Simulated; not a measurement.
# CCSDT/STO-3G run of C2H2O (SMILES C=C=O)

Aim: the energy change on altering one bond length of C2H2O at CCSDT/STO-3G, from 2 runs. 

Program for the calculation: unnamed code.

57 further runs of the same task are left out: 10 that didn't finish, 47 set aside as unsound or not needed.

### 1 The molecule

C2H2O has 5 atoms, charge 0, and is taken as a singlet. As SMILES, `C=C=O`. Geometry: relaxed at PBE0-D4/def2-TZVP.

Bond lengths: C1–C2 1.307 Å, C2–O3 1.156 Å, C1–H4 1.080 Å, C1–H5 1.080 Å. Angles: C1–C2–O3 180.0°, C2–C1–H4 119.5°, C2–C1–H5 119.5°, H4–C1–H5 121.1°.

### 2 The energy at CCSDT/STO-3G

Contents of run.yaml:

```yaml
crystal:
  periodic: [false, false, false]
  atoms:
    - {symbol: C, position_ang: [-0.361800, 0.279000, -0.270700]}
    - {symbol: C, position_ang: [0.535300, -0.429800, 0.362500]}
    - {symbol: O, position_ang: [1.329000, -1.057000, 0.922700]}
    - {symbol: H, position_ang: [-1.204100, -0.217300, -0.729100]}
    - {symbol: H, position_ang: [-0.248500, 1.351400, -0.326800]}
basis:
  gaussian:
    orbitals: STO-3G
correlation:
  method: ccsdt
  frozen_orbitals: {C: 1, H: 0, O: 1}
accuracy: high
scf:
  omitted_lower_state_checks: [cluster_reference, increment]
```

The run is started by

```sh
$ dft run run.yaml --threads 1 --pin off --max-ram 2610MiB --events-out events.jsonl --progress --plain --runs-dir runs
```

Log, shortened:

```text
Warning: RAYON_NUM_THREADS=1 ignored (pool sized by the plan → 1); use --threads N
Functional definition: HF
  name "HF"
[...]
297 factors; integrals over basis functions are off by at most 2.6e-8 eV
[...]
mean field -4074.20601952 eV, -149.7243096212 hartree, gradient 7.1e-8 eV, S^2 0.000000; 0 other end points of the search recorded, 0 dependent functions left out
3 core orbitals not correlated: weight in the atoms' cores, before any rotation towards them, 1.000 or more for the frozen orbitals, at most 0.000 for the correlated occupied ones
reference -4074.20601952 eV, -149.7243096212 hartree; 8, 8 occupied and 6, 6 virtual orbitals, 297 factors
second order -4.97963274 eV of doubles, -0.00000000 eV of singles
cycle   1  -5.19812669 eV  change   -2.2e-1 eV  update   1.2e-1
[...]
cycle  23  -5.87063358 eV  change  -4.4e-10 eV  update   1.7e-9
Total energy: -4080.07665309 eV, -149.9400514259 hartree
Checks for a lower state left out: cluster_reference, increment
```

It took 0.26 s on 1 thread of Intel Xeon Platinum 8488C (Sapphire Rapids), shared host.

### 3 The distorted shape

Contents of job.yaml:

```yaml
crystal:
  periodic: [false, false, false]
  atoms:
    - {symbol: C, position_ang: [-0.560192, 0.435774, -0.410727]}
    - {symbol: C, position_ang: [0.336908, -0.273026, 0.222473]}
    - {symbol: O, position_ang: [1.329000, -1.057000, 0.922700]}
    - {symbol: H, position_ang: [-1.402492, -0.060526, -0.869127]}
    - {symbol: H, position_ang: [-0.446892, 1.508174, -0.466827]}
basis:
  gaussian:
    orbitals: STO-3G
accuracy: high
scf:
  omitted_lower_state_checks: [cluster_reference, increment]
correlation:
  method: ccsdt
  frozen_orbitals: {C: 1, H: 0, O: 1}
```

The run is started by

```sh
$ dft run job.yaml --threads 1 --pin off --max-ram 2610MiB --events-out events.jsonl --progress --plain --runs-dir runs
```

Log, shortened:

```text
Warning: RAYON_NUM_THREADS=1 ignored (pool sized by the plan → 1); use --threads N
[... 2 set-up lines as earlier in the session ...]
[...]
292 factors; integrals over basis functions are off by at most 2.1e-8 eV
[...]
mean field -4071.83644235 eV, -149.6372292664 hartree, gradient 2.8e-8 eV, S^2 0.000000; 1 other end points of the search recorded, 0 dependent functions left out; unrestricted orbitals would lower it
3 core orbitals not correlated: weight in the atoms' cores, before any rotation towards them, 1.000 or more for the frozen orbitals, at most 0.000 for the correlated occupied ones
reference -4071.83644235 eV, -149.6372292664 hartree; 8, 8 occupied and 6, 6 virtual orbitals, 292 factors
second order -5.98364007 eV of doubles, -0.00000000 eV of singles
cycle   1  -5.96585399 eV  change    1.8e-2 eV  update   2.1e-1
[...]
cycle  28  -7.25941327 eV  change    1.1e-9 eV  update   1.5e-9
Total energy: -4079.09585561 eV, -149.9040077833 hartree
Checks for a lower state left out: cluster_reference, increment
```

Wall time 0.3 s (1 thread of Intel Xeon Platinum 8488C (Sapphire Rapids), shared host).

### 4 What came out

Level: CCSDT/STO-3G, 3 core orbitals frozen.

| quantity | value |
| --- | --- |
| first shape: total energy | -149.94005 Eh |
| first shape: correlation energy (3 core orbitals frozen) | -215.7 mEh |
| first shape: T1 diagnostic | 0.013 |
| distorted shape: total energy | -149.90401 Eh |
| distorted shape: correlation energy (3 core orbitals frozen) | -266.8 mEh |
| distorted shape: T1 diagnostic | 0.035 |
| energy change with the C2–O3 bond stretched from 1.156 to 1.445 Å | 0.981 eV |

What this shows: With the C2–O3 bond stretched from 1.156 to 1.445 Å the energy rises by 0.98 eV (22.6 kcal/mol). The first shape isn't relaxed at this level, so the change isn't measured from a minimum. The minimal basis adds a large error of its own. The T1 diagnostic (distorted shape) of 0.035 is above the customary mark for such species, so a single reference may not serve. The restricted solution (distorted shape) is unstable to spin breaking: an unrestricted one lies lower.
